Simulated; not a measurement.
## Cs2SnI6 (Fm-3m, No. 225)

All values below come from PBE (plane waves, PAW).

Run with plane-wave cutoff 520 eV, 6×6×6 k mesh, Fermi–Dirac smearing 0.01 eV, scalar-relativistic PAW data made under PBE.

Cell (relaxed at this level):

```xyz
9
Lattice="0.0000 6.0188 6.0188 6.0188 0.0000 6.0188 6.0188 6.0188 0.0000" Properties=species:S:1:pos:R:3 pbc="T T T"
Cs     3.0094     3.0094     3.0094
Cs     9.0282     9.0282     9.0282
Sn     0.0000     0.0000     0.0000
I      9.1267     6.0188     6.0188
I      2.9108     6.0188     6.0188
I      6.0188     9.1267     6.0188
I      6.0188     2.9108     6.0188
I      6.0188     6.0188     9.1267
I      6.0188     6.0188     2.9108
```

```
Quantity                           Value
------------------------------  --------
equilibrium lattice constant a  12.038 Å
```

Note: the cell's volume (not its edge) is about a tenth larger than the published one, mainly PBE's own overestimate.

Spin–orbit coupling is not included.

Computed values are for the static lattice.

Cost on a shared machine: roughly 60 core-seconds.

The program is an electronic-structure code.
